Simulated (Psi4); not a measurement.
# CH4Si (SMILES C=[SiH2]): CAM-B3LYP/cc-pVTZ (sweep point 7)

Aim: the vertical electron affinity of CH4Si at CAM-B3LYP/cc-pVTZ (sweep point 7), from 2 runs. 

The results are computed with Psi4 1.11.

4 further runs of the same task are left out: 4 set aside as unsound or not needed.

**1. The system as given**

The species is CH4Si (6 atoms), meant as a singlet with charge 0. As SMILES, `C=[SiH2]`. The coordinates come from a GFN2-xTB relaxation.

Bond lengths: C1–Si2 1.748 Å, C1–H3 1.077 Å, C1–H4 1.077 Å, Si2–H5 1.458 Å, Si2–H6 1.458 Å. Angles: C1–Si2–H5 124.5°, C1–Si2–H6 124.6°, Si2–C1–H3 122.4°, Si2–C1–H4 122.5°, H5–Si2–H6 110.9°, H3–C1–H4 115.0°.

**2. The energy at CAM-B3LYP/cc-pVTZ (sweep point 7)**

File run.py:

```python
import psi4

psi4.set_memory('1600 MB')
psi4.set_num_threads(1)
psi4.set_output_file('psi4.out', False)

geom = psi4.geometry("""
0 1
C     -0.738690    -0.547160    -0.265100
Si     0.611270     0.451760     0.218260
H     -1.408510    -0.996610     0.448130
H     -0.962920    -0.758160    -1.296740
H      0.952980     0.765970     1.600750
H      1.545870     1.084200    -0.705300
units angstrom
symmetry c1
""")

psi4.set_options({
    'basis': 'cc-pVTZ',
    'reference': 'rks',
    'puream': True,
    'scf_type': 'pk',
    'dft_radial_points': 150,
    'dft_spherical_points': 974,
})

e, wfn = psi4.energy("cam-b3lyp", molecule=geom, return_wfn=True)
print('E =', round(e, 9))
```

The run is started by

```sh
$ python run.py
```

psi4.out:

```text
[...]
  Running in c1 symmetry.
[...]
  Nuclear repulsion =   50.789467282495202
[...]
  Multiplicity = 1
[...]
  Nalpha       = 12
  Nbeta        = 12
[...]
    Number of basis functions: 120
[...]
   @RKS iter   1:  -329.66580212871179   -3.37418e-01   6.08537e-03 DIIS/ADIIS
[...]
   @RKS iter   8:  -329.93983962209654   -2.58626e-07   7.83824e-07 DIIS
[...]
    Orbital Energies [Eh]
    ---------------------
    Doubly Occupied:
       1A    -66.210824     2A    -10.238503     3A     -5.359420
       4A     -3.720769     5A     -3.717368     6A     -3.715120
       7A     -0.748754     8A     -0.589962     9A     -0.486799
      10A     -0.424608    11A     -0.421733    12A     -0.282985
[...]
  @RKS Final Energy:  -329.93983962209654
   => Energetics <=
    Nuclear Repulsion Energy =             50.7894672824952025
    One-Electron Energy =                -555.3403258095369210
    Two-Electron Energy =                 195.3643679257346832
    DFT Exchange-Correlation Energy =     -20.7533490207895497
    Empirical Dispersion Energy =           0.0000000000000000
    VV10 Nonlocal Energy =                  0.0000000000000000
    Total Energy =                       -329.9398396220965424
[...]
 Multipole Moments:
 ------------------------------------------------------------------------------------
     Multipole            Electronic (a.u.)      Nuclear  (a.u.)        Total (a.u.)
 ------------------------------------------------------------------------------------
 L = 1.  Multiply by 2.5417464519 to convert [e a0] to [Debye]
 Dipole X            :          0.8286400           -0.5841856            0.2444544
 Dipole Y            :          0.6104156           -0.4294313            0.1809843
 Dipole Z            :          0.2932009           -0.2060642            0.0871367
 Magnitude           :                                                    0.3163955
[...]
```

Standard output:

```text
E = -329.939839622
```

It took 73 s on 1 thread of AMD EPYC 7R43 (Zen 3), shared host; peak memory 1.2 GiB.

**3. The doublet anion at the same level**

File calc.py:

```python
import psi4

psi4.set_memory(1600000000)
psi4.set_num_threads(1)
psi4.set_output_file('ch4si.out', False)

molecule = psi4.geometry("""
-1 2
C     -0.738690    -0.547160    -0.265100
Si     0.611270     0.451760     0.218260
H     -1.408510    -0.996610     0.448130
H     -0.962920    -0.758160    -1.296740
H      0.952980     0.765970     1.600750
H      1.545870     1.084200    -0.705300
symmetry c1
""")

options = {'basis': 'cc-pVTZ', 'reference': 'uks', 'puream': True, 'scf_type': 'pk', 'dft_radial_points': 150, 'dft_spherical_points': 974, 'maxiter': 150}
psi4.set_options(options)

energy_value, wavefunction = psi4.energy('cam-b3lyp', return_wfn=True)
print(f'cam-b3lyp energy: {energy_value:.10f} Eh')
```

The run is started by

```sh
$ python calc.py
```

ch4si.out:

```text
[...]
  Running in c1 symmetry.
[...]
  Nuclear repulsion =   50.789467282495202
[...]
  Multiplicity = 2
[...]
  Nalpha       = 13
  Nbeta        = 12
[...]
    Number of basis functions: 120
[...]
   @UKS iter   1:  -329.54601514138005   -2.17631e-01   6.94365e-03 DIIS/ADIIS
[...]
   @UKS iter   9:  -329.91381201229024   -4.59263e-07   9.14402e-07 DIIS
[...]
   @S^2 Observed:                7.577348727E-01
[...]
    Orbital Energies [Eh]
    ---------------------
    Alpha Occupied:
       1A    -65.950725     2A     -9.983658     3A     -5.100832
       4A     -3.460904     5A     -3.460204     6A     -3.457516
       7A     -0.519023     8A     -0.359745     9A     -0.259391
      10A     -0.192279    11A     -0.189390    12A     -0.077050
      13A      0.059955
    Alpha Virtual:
      14A      0.259491    15A      0.282341    16A      0.312315
      17A      0.328485    18A      0.333165    19A      0.387797
      20A      0.419570    21A      0.463586    22A      0.499870
      23A      0.502759    24A      0.514522    25A      0.562939
[...]
  @UKS Final Energy:  -329.91381201229024
   => Energetics <=
    Nuclear Repulsion Energy =             50.7894672824952025
    One-Electron Energy =                -561.1741991401514724
    Two-Electron Energy =                 201.3652308662159953
    DFT Exchange-Correlation Energy =     -20.8943110208499689
    Empirical Dispersion Energy =           0.0000000000000000
    VV10 Nonlocal Energy =                  0.0000000000000000
    Total Energy =                       -329.9138120122902365
[...]
 Multipole Moments:
 ------------------------------------------------------------------------------------
     Multipole            Electronic (a.u.)      Nuclear  (a.u.)        Total (a.u.)
 ------------------------------------------------------------------------------------
 L = 1.  Multiply by 2.5417464519 to convert [e a0] to [Debye]
 Dipole X            :          0.5568700           -0.5841856           -0.0273156
 Dipole Y            :          0.4108463           -0.4294313           -0.0185850
 Dipole Z            :          0.1959562           -0.2060642           -0.0101080
 Magnitude           :                                                    0.0345502
[...]
```

The script printed:

```text
cam-b3lyp energy: -329.9138120123 Eh
```

Wall time 1.9 min (1 thread of AMD EPYC 7R43 (Zen 3), shared host); peak memory 1.2 GiB.

**4. Results**

At CAM-B3LYP/cc-pVTZ (sweep point 7):

| quantity | value |
| --- | --- |
| singlet CH4Si: total energy | -329.93984 Eh |
| singlet CH4Si: dipole moment | 0.80 D |
| singlet CH4Si: HOMO energy | -7.70 eV |
| singlet CH4Si: LUMO energy | -0.21 eV |
| singlet CH4Si: HOMO–LUMO gap | 7.50 eV |
| doublet anion: total energy | -329.91381 Eh |
| doublet anion: HOMO energy (highest over α and β) | 1.63 eV |
| doublet anion: LUMO energy (lowest over α and β) | 6.48 eV |
| doublet anion: ⟨S²⟩ | 0.758 |
| vertical electron affinity (to the doublet anion) | -0.708 eV |

In words: The anion lies 0.71 eV (16.3 kcal/mol) above the neutral: the electron isn't bound at this level, and such a value depends on the basis. Without diffuse functions anions come out too high. The HOMO (doublet anion) lies at positive energy, 1.63 eV; only total energies tell whether the electron is bound.
